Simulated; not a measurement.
C6H11, relaxed as a doublet with UKS PBE0-D4/def2-SVP, starting from the GFN2-xTB geometry. Force threshold 0.02 eV/Å.

The relaxation made no stability test and no search for a lower SCF solution. Another isomer (doublet) lies 0.09 eV lower at PBE0-D4/def2-TZVP; other spin states weren't run for this one.

Start:

```tsv
atom	x (Å)	y (Å)	z (Å)
C1	-0.9654	0.6155	0.2533
C2	-0.1287	1.7880	-0.2700
C3	1.0946	-0.3120	-0.5813
C4	1.0335	1.1291	-0.9081
C5	-0.5370	-1.8767	0.6183
C6	0.0649	-0.4816	0.5477
H7	-1.0238	-2.1287	-0.3222
H8	-0.6857	2.4294	-0.9608
H9	1.7437	1.6330	-1.5342
H10	2.0971	-0.6422	-0.2908
H11	-1.2750	-1.9342	1.4158
H12	-1.5565	0.8750	1.1308
H13	0.1902	2.4326	0.5634
H14	0.8046	-0.9285	-1.4467
H15	0.5528	-0.2544	1.5016
H16	0.2358	-2.6177	0.8125
H17	-1.6452	0.2735	-0.5293
```

Question: Estimate the energy that the relaxation releases and the steps that it takes.

Answer: 0.05 eV, in 4 steps; 17 s on 4 threads of Arm Neoverse V1 on a shared host. No frequencies were taken in this run, so the end may be a saddle point.

Question: Does the start keep its bonding?

Answer: By distances, no bond broke or formed. The bond that changes most is C4–H9, from 1.07 to 1.09 Å (atoms count from 1).

Question: Predict the relaxed structure.

Answer: 
```xyz
17

C    -0.9686    0.6146    0.2286
C    -0.1264    1.7999   -0.2591
C     1.0878   -0.3156   -0.6029
C     1.0509    1.1445   -0.9023
C    -0.5294   -1.8819    0.6493
C     0.0555   -0.4879    0.5254
H    -1.0429   -2.1755   -0.2817
H    -0.6778    2.4758   -0.9371
H     1.7883    1.6711   -1.5122
H     2.0906   -0.6878   -0.3278
H    -1.2637   -1.9394    1.4681
H    -1.6032    0.8526    1.0961
H     0.1866    2.4340    0.5972
H     0.7804   -0.9177   -1.4861
H     0.5584   -0.2289    1.4757
H     0.2518   -2.6318    0.8504
H    -1.6383    0.2741   -0.5815
```
Bond lengths: 6 × C–C 1.49 to 1.54 Å; 11 × C–H 1.09 to 1.11 Å.
